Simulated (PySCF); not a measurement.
Gas-phase reaction: C5H6 (cyclopentadiene) + C4H6 (butadiene) ⇌ 3 C3H4 (allene)

Method: PySCF energies (xtb for GFN2) plus ideal-gas RRHO corrections (1 bar). The comparison is the NASA 1993 polynomial table, which mixes measured and estimated data. † marks an energy on the PBE0/def2-TZVP geometry and frequencies; other levels use their own. MP2 and CCSD(T) freeze the core. 6-31G* has spherical d functions here. All species are closed-shell singlets. B3LYP is the form with VWN-RPA correlation. MP2 isn't extrapolated to the basis-set limit; its ΔH°(298 K) is 369.2 kJ in def2-SVP and 352.5 kJ in def2-TZVPP. CCSD(T) isn't extrapolated to the basis-set limit. The harmonic model lacks anharmonicity and excited electronic states, which grow with temperature; levels with a mode under 35 cm⁻¹ are left out. Internal rotation in C4H6 (butadiene) is treated as a harmonic vibration of one conformer, which makes the entropy rough. The table's entry may be an old estimate for C5H6 (cyclopentadiene) (not checked at source). Warning, point group unlike the PBE0 one: C5H6 (cyclopentadiene) (GFN2-xTB).

| level | ΔH°(298 K), kJ | minus table | ΔG°(1600 K), kJ |
|---|---|---|---|
| table | 328.5 | - | 43.5 |
| B3LYP/6-31G* | 295.0 | -33.5 | 5.6 |
| B3LYP/def2-TZVP† | 265.1 | -63.4 | -27.1 |
| CCSD(T)/def2-SVP† | 337.3 | 8.8 | 45.0 |
| GFN2-xTB | 349.4 | 20.9 | 60.2 |
| HF/def2-TZVP† | 284.7 | -43.8 | -7.6 |
| MP2/def2-SVP† | 369.2 | 40.7 | 77.0 |
| PBE0/def2-QZVP† | 323.4 | -5.1 | 31.1 |
| PBE0/def2-SVP† | 350.9 | 22.4 | 58.6 |
| r2SCAN/def2-TZVP† | 304.8 | -23.7 | 12.5 |
